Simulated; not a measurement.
Computed with an electronic-structure code on PBE0-D4/def2-TZVP structures; ΔE is electronic, products minus reactants. CCSD(T)/CBS is the MP2 limit (def2-TZVPP, def2-QZVPP) plus CCSD(T) − MP2 in def2-TZVPP, frozen cores. DFT in def2-TZVPP. One conformer a species, not always the lowest.

Reaction (isomerisation): `C=CC1(C)CO1` → `C=C(C)C(C)=O`

(1) Is it downhill or uphill in electronic energy at CCSD(T)/CBS, and by how much? (Best estimate.)

(2) What do these levels give: r2SCAN, HF/def2-TZVPP, SCS-MP2/def2-TZVPP, CCSD/def2-TZVPP, HF/def2-QZVPP, MP2/def2-QZVPP? (An estimate is asked.)

Largest T1 diagnostic among the species: 0.013.

Answers

(1) The program gave: Downhill: ΔE = -125.5 kJ/mol.

(2) The program gave: r2SCAN -129.4, HF/def2-TZVPP -143.0, SCS-MP2/def2-TZVPP -125.4, CCSD/def2-TZVPP -125.9, HF/def2-QZVPP -142.7, MP2/def2-QZVPP -122.4 kJ/mol.

In def2-TZVPP, CCSD(T) changes the Hartree–Fock value by +16.4 kJ/mol (the triples alone add −0.8 kJ/mol) and MP2 changes it by +19.9 kJ/mol.

Wall-clock times of runs on species here (14 atoms): PBE0-D4/def2-TZVPP single point (2 runs), 3 to 3.9 s each; CCSD(T)/def2-TZVPP single point (2 runs), 7.9 to 19 min each. They ran on 4 threads of Arm Neoverse V1 or Intel Xeon Platinum 8375C. The hosts were shared, and the program was a development build.
